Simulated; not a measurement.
System: heptafluoropropyl methyl ether, C4H3F7O (charge 0, singlet). SMILES: FC(OC)(C(C(F)(F)F)(F)F)F
Geometry from a B3LYP-D3(BJ)/def2-TZVP optimisation:
```
C
O 1 1.3368
F 1 1.3635 2 112.38
F 1 1.3635 2 112.38 3 -119.06
C 2 1.4418 1 116.47 3 59.53
H 5 1.0852 2 105.12 1 -180.00
H 5 1.0890 6 110.15 2 -118.91
H 5 1.0890 6 110.15 7 -122.19
C 1 1.5564 2 108.03 5 180.00
F 9 1.3481 1 108.49 2 -59.11
F 9 1.3481 10 108.95 1 -117.93
C 9 1.5578 10 107.35 11 -115.96
F 12 1.3340 9 111.14 10 177.76
F 12 1.3340 13 108.93 9 -122.78
F 12 1.3368 13 108.49 14 -117.92
```


Property: enthalpy of formation at 298 K (from the atomisation energy, B3LYP-D3(BJ)/def2-TZVP harmonic zero-point and thermal terms from the program, and the atoms' enthalpies of formation in the G2/97 table; no spin-orbit terms, and no core term in the frozen-core levels), in kJ/mol. Cores are frozen in the correlated levels unless marked. Open shells are spin-unrestricted. Spin-orbit coupling is left out. Non-relativistic. The coupled-cluster limit lacks core correlation, which all-electron functionals hold. CBS marks a two-point X^-3 extrapolation of the correlation energy; Hartree-Fock from the larger set. The bracket is a focal-point correction in the basis named.

```tsv
level	program	enthalpy of formation at 298 K (kJ/mol)
BLYP-D4/def2-TZVPD	unnamed code + dftd4	-1744.1
revPBE/def2-TZVPD	unnamed code	-1634.0
PBE0/6-31G*	unnamed code	-1843.3
PBE0-D4/def2-TZVP	unnamed code + dftd4	-1772.1
HSE06-D3(BJ)/def2-TZVPD	unnamed code + dftd3	-1764.2
wB97X-V/def2-TZVPD	unnamed code	-1752.8
SCS-MP2/cc-pVDZ	unnamed code	-1273.0
```

Predict the RI-MP2/CBS(cc-pVTZ,cc-pVQZ)+[CCSD(T)-MP2]/cc-pVTZ result.

-1726.5 kJ/mol, so SCS-MP2/cc-pVDZ differs from it by 453.5 kJ/mol.
